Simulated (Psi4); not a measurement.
C2N2 (bisisocyanide): entropy by statistical mechanics

A linear singlet with charge 0, relaxed at r2SCAN-3c/def2-mTZVPP (density fitting) (Psi4 1.11):

```xyz
4

C     0.0000    0.0000   -1.8173
N     0.0000    0.0000   -0.6331
N     0.0000    0.0000    0.6331
C     0.0000    0.0000    1.8173
```

Harmonic wavenumbers in cm⁻¹: 203, 203, 368, 368, 967, 2037, 2244.

Masses in u: C 12.011, N 14.007. Take T = 298.15 K, p = 1 bar, R = 8.3145 J/(mol K), kT/hc = 207.22 cm⁻¹, rigid rotor and harmonic oscillator.

Problem. Compute the standard molar entropy.

Solution. 
1. Translation (Sackur–Tetrode): S = R[3/2 ln M + 5/2 ln T − 1.1517] with M = 52.036 gives 158.1 J/(mol K).
2. Rotation: the moment of inertia is 90.563 u Å², so B = 16.8576/I = 0.1861 cm⁻¹; σ = 2; q = kT/(σhcB) = 556.7; S = R(ln q + 1) = 60.9.
3. Vibration: with u = ν̃/207.22, each mode gives R[u/(eᵘ − 1) − ln(1 − e⁻ᵘ)]; the sum is 27.2, most from 203 cm⁻¹ (8.8), 203 cm⁻¹ (8.8), 368 cm⁻¹ (4.6).
4. Spin: R ln 1 = 0.0.
5. Sum: 158.1 + 60.9 + 27.2 + 0.0 = 246.2 J/(mol K).

No measured value is set beside it here.

Time and hardware: the Psi4 run behind this (4 atoms in its input) took 1.9 min of wall time on one thread of Intel Xeon Platinum 8488C (Sapphire Rapids). The host was shared with other jobs.
